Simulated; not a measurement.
Geometry (Å), basis def2-TZVP:
```xyz
2

O      0.00000     0.00000    -0.10852
H      0.00000     0.00000     0.86820
```

Output of a run of the program:

```
Functional definition: PBE
integrals: 0.00 GiB planned
195 factors; their error is unknown
mean field: 0.07 GiB planned
mean field evaluation 1: about -2057.6826 eV, gradient 2.3e1 eV
mean field evaluation 2: about -2054.7247 eV, gradient 3.7e1 eV
mean field evaluation 4: about -2059.4092 eV, gradient 2.6e-1 eV
mean field evaluation 8: about -2059.4049 eV, gradient 2.9e-3 eV
mean field evaluation 16: about -2059.4095 eV, gradient 2.1e-1 eV
mean field -2059.40485925 eV, -75.6817326628 hartree, gradient 9.6e-6 eV, S^2 0.752028; 2 other end points of the search recorded, 0 dependent functions left out
the calculation of the forces begins
reference -2059.40487591 eV, -75.6817332749 hartree; 5, 4 occupied and 32, 33 virtual orbitals, 195 factors
relax step   1: F+E_penalty+E_count = -2059.40485925 eV  Δ(F+E_penalty+E_count) = +0.000e0 eV  max|allowed force component| = 4.172e-1 eV/Å  Δτ_max = 0.0000 Å  (50 SCF iters, accepted)
these checks for a lower state are left out or cut short: starts, cluster_reference, orbital_swaps, neighbouring_geometries, increment
integrals: 0.00 GiB planned
195 factors; their error is unknown
mean field: 0.07 GiB planned
mean field evaluation 32: about -2059.4066 eV, gradient 8.0e-6 eV
mean field -2059.40657068 eV, -75.6817955565 hartree, gradient 8.0e-6 eV, S^2 0.752046; 0 other end points of the search recorded, 0 dependent functions left out
the calculation of the forces begins
reference -2059.40658744 eV, -75.6817961725 hartree; 5, 4 occupied and 32, 33 virtual orbitals, 195 factors
relax step   2: F+E_penalty+E_count = -2059.40657068 eV  Δ(F+E_penalty+E_count) = -1.711e-3 eV  max|allowed force component| = 1.184e-1 eV/Å  Δτ_max = 0.0032 Å  (28 SCF iters, accepted)
these checks for a lower state are left out or cut short: starts, cluster_reference, orbital_swaps, neighbouring_geometries, increment
integrals: 0.00 GiB planned
195 factors; their error is unknown
mean field: 0.07 GiB planned
mean field -2059.40672528 eV, -75.6818012382 hartree, gradient 8.0e-6 eV, S^2 0.752054; 0 other end points of the search recorded, 0 dependent functions left out
the calculation of the forces begins
reference -2059.40674209 eV, -75.6818018557 hartree; 5, 4 occupied and 32, 33 virtual orbitals, 195 factors
relax step   3: F+E_penalty+E_count = -2059.40672528 eV  Δ(F+E_penalty+E_count) = -1.546e-4 eV  max|allowed force component| = 2.507e-3 eV/Å  Δτ_max = 0.0013 Å  (28 SCF iters, accepted)
integrals: 0.00 GiB planned
195 factors; their error is unknown
mean field: 0.07 GiB planned
mean field evaluation 64: about -2059.4118 eV, gradient 6.0e-4 eV
mean field -2059.40672528 eV, -75.6818012382 hartree, gradient 8.0e-6 eV, S^2 0.752054; 3 other end points of the search recorded, 0 dependent functions left out
the calculation of the forces begins
reference -2059.40674209 eV, -75.6818018557 hartree; 5, 4 occupied and 32, 33 virtual orbitals, 195 factors
Total energy: -2059.40674209 eV, -75.6818018557 hartree
Atom 0 at     0.000000     0.000000    -0.113015 Å, force     0.000000     0.000000    -0.002507 eV/Å
Atom 1 at    -0.000000    -0.000000     0.872689 Å, force    -0.000000    -0.000000     0.002507 eV/Å
Dipole moment:     0.000000    -0.000000     0.359959 e Å
```

Question: Write an input that produces this run.

Answer: Several could match; the one computed here: 
Input:
```yaml
crystal:
  periodic: [false, false, false]
  atoms:
    - {symbol: O, position_ang: [-0.00000000, -0.00000000, -0.10852476]}
    - {symbol: H, position_ang: [0.00000000, 0.00000000, 0.86819804]}
basis:
  gaussian:
    orbitals: def2-TZVP
hamiltonian:
  xc: {name: PBE}
magnetization: {spin_polarized: true, initial_magnetization: 1}
relax: {f_tol: 0.003, max_steps: 100}
```
